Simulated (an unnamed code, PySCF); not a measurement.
Molecule: CH3Be, net charge 0, doublet state. It need not be the lowest isomer of its formula. 
Coordinates optimised at B3LYP-D3(BJ)/def2-TZVP (unnamed code):
```
C
H 1 1.0954
H 1 1.0954 2 107.40
H 1 1.0954 2 107.40 3 115.26
Be 1 1.6857 2 111.47 3 -122.37
```
Charge 0, spin multiplicity 2.
Unstable Hartree-Fock reference: Be atom. A spin state is the lowest found, not a proven ground state.

Quantity: enthalpy of formation at 298 K (from the atomisation energy, B3LYP-D3(BJ)/def2-TZVP harmonic zero-point and thermal terms from PySCF, and the atoms' enthalpies of formation in the G2/97 table; no spin-orbit terms, and no core term in the frozen-core levels), in eV. Correlated levels leave the core frozen unless marked. Open shells are spin-unrestricted. No spin-orbit coupling. No relativistic terms. The coupled-cluster limit lacks core correlation, which all-electron functionals hold. CBS marks a two-point X^-3 extrapolation of the correlation energy; Hartree-Fock from the larger set.

```csv
level,program,enthalpy of formation at 298 K (eV)
B3LYP-D3(BJ)/def2-TZVPD,unnamed code + dftd3,2.42
PBE0-D3(BJ)/def2-TZVPD,unnamed code + dftd3,2.41
```

Q: Estimate the value at CCSD(T)/CBS(def2-TZVPPD,def2-QZVPPD) as computed with the unnamed code.

A: 2.78 eV, so PBE0-D3(BJ)/def2-TZVPD differs from it by -0.37 eV.
